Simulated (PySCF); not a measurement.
**Peak assignment**

Atoms are numbered as in `[CH3:1][c:2]1[cH:3][cH:4][cH:5][o:6]1`. Each H is labelled by its parent atom.

Rapidly exchanging positions averaged, one conformer, no relativistic terms, isolated molecule. GFN2-xTB geometry; shielding tensors at PBE0/pcSseg-1 (GIAO); PySCF.

δ = σ(ref) − σ, references computed at the same level: $^{13}$C, $^{1}$H vs TMS.

Q: Assign these signals to the numbered atoms. $^{13}$C{$^{1}$H} NMR (computed): δ 157.1 (C), 145.8 (CH), 117.2 (CH), 113.5 (CH), 16.4 (CH3).

A: 
157.1 → C2, substituted aromatic carbon next to the ring oxygen
145.8 → C5, aromatic CH next to the ring oxygen
117.2 → C4, aromatic CH
113.5 → C3, aromatic CH
16.4 → C1, methyl carbon on an aromatic ring: aliphatic region, no heteroatom directly attached

Q: Assign these signals to the numbered atoms. $^{1}$H NMR (400 MHz, computed): δ 7.43 (m, 1H), 6.52 (m, 1H), 6.28 (m, 1H), 2.43 (s, 3H).

A: 
7.43 → H(C5), hydrogen on an aromatic CH next to the ring oxygen: it sits in the deshielding region of the aromatic ring current
6.52 → H(C4), hydrogen on an aromatic CH: ring-current deshielding
6.28 → H(C3), hydrogen on an aromatic CH
2.43 → H(C1), hydrogen on a methyl carbon on an aromatic ring: benzylic-type position, deshielded by the ring

Shifts are as computed. Against solution values, carbons near 30 ppm lie about +3 ppm off and those near 130 ppm about +5 ppm. Of 246 compounds with measured shifts, 49 miss one by over three times the rms of a fit or turn the order of signals round; such compounds aren't used in these exercises. No couplings were computed; multiplicities are counted from neighbouring protons, with m where these are inequivalent, close in shift, in a saturated or five-membered ring or joined by F or P, and br s for small geminal =CH2 splittings.

Cost: the PBE0/pcSseg-1 NMR shielding run behind this (12 atoms in its input) needed 11 s of wall time on one thread of Intel Xeon at 2.3 GHz, with a peak memory of 0.67 GiB. The host was shared, so the time is rough.
